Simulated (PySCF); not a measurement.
Structure problem from calculated spectra and properties.

Formula: C4H8F2.

* 13C NMR: chemical shifts (computed TMS as zero) by class: 129.4 (1 C), 35.8 (1 C), 25.7 (1 C), 6.7 (1 C) ppm [GIAO KT2/pcSseg-2]
* XPS: C1s 290.8, C1s 291.1, C1s 291.2, C1s 295.3, F1s 692.7 (×2) eV [ΔSCF SCAN, pcX-2 on the ionised atom, pcseg-1 elsewhere, spin-free X2C]
* Polarisability: 52.2 au [PBE0/def2-SVPD]
* NMR, other nuclei: isotropic shieldings of nuclei other than C and H, by class: 277 (2 F) ppm [GIAO KT2/pcSseg-2]
* Triplet: lowest triplet excitation (Tamm–Dancoff): 8.64 eV [TDA PBE0/def2-SVPD]
* Rotational structure: rotational constants A, B, C: 5.023, 2.687, 2.676 GHz [PBE0-D3(BJ)/def2-SVP]
* UV, strongest line: among the 10 lowest singlet transitions: S10 at 10.44 eV (119 nm, f = 0.113) [TDDFT PBE0/def2-SVPD]
* 1H NMR: chemical shifts (computed TMS as zero) by class: 1.75 (2 H), 1.41 (3 H), 1.05 (3 H) ppm [GIAO KT2/pcSseg-2]

The electronic properties come from PySCF, for the isolated species, density fitting. Levels stand in brackets. One conformer (not necessarily the lowest) at the PBE0-D3(BJ)/def2-SVP geometry, without solvent, vibrations or thermal averaging. NMR values are class means; diastereotopic atoms form classes of their own.

Question: Propose a structure and show how it fits.

Answer: Numbering: `[CH3:1][CH2:2][C:3]([CH3:4])([F:5])[F:6]`. Its formula, C4H8F2, gives 0 degrees of unsaturation, so no ring and no π bond. 4 carbons fall into 4 classes; from least to most shielded: CF2 carbon [C3] (129.4 ppm), chain CH2 carbon [C2] (35.8 ppm), methyl carbon [C4] (25.7 ppm), methyl carbon [C1] (6.7 ppm). Hydrogen classes from least to most shielded: 2 H on a chain CH2 carbon, C2 (1.75 ppm), 3 H on a methyl carbon, C4 (1.41 ppm), 3 H on a methyl carbon, C1 (1.05 ppm). The other shieldings belong to: 277 ppm, fluorine of a CF2 group [F5/F6]. The core levels belong to: C1s 290.8 eV, methyl carbon [C1]; C1s 291.1 eV, chain CH2 carbon [C2]; C1s 291.2 eV, methyl carbon [C4]; C1s 295.3 eV, CF2 carbon [C3]; F1s 692.7 eV, fluorine of a CF2 group [F5/F6]. The optimised geometry has point group Cs and is an asymmetric top. Structure: `CCC(C)(F)F` (CH3CH2CF2CH3). Computed isomers that give other values at the same levels: `CCCC(F)F` (rotational constant A: 7.862 GHz; this holds for the one conformer computed); `C[C@@H](F)[C@@H](C)F` (core binding energies: C1s 291.0 (×2), C1s 293.2 (×2), F1s 692.3 (×2) eV); `C[C@H](F)[C@@H](C)F` (rotational constant A: 4.588 GHz; this holds for the one conformer computed). The assignments are read from this structure; whether some other isomer fits the data as well wasn't checked.

Shape of the structure used: `[CH3:1][CH2:2][C:3]([CH3:4])([F:5])[F:6]`: C1–C2–C3–C4 180°.

Time and hardware: 7 timed runs behind this (inputs of 14 atoms) took 21 s to 2.4 min of wall time each (median 26 s), on one thread of Arm Neoverse V1 (where recorded). Among them: PBE0-D3(BJ)/def2-SVP geometry optimisation (3 runs), 21 to 26 s each; KT2/pcSseg-2 NMR shielding, 64 s; TDDFT PBE0/def2-SVPD, 2.4 min. Each time covers all that its run computed. Some hosts were shared with other jobs, which can slow a run.
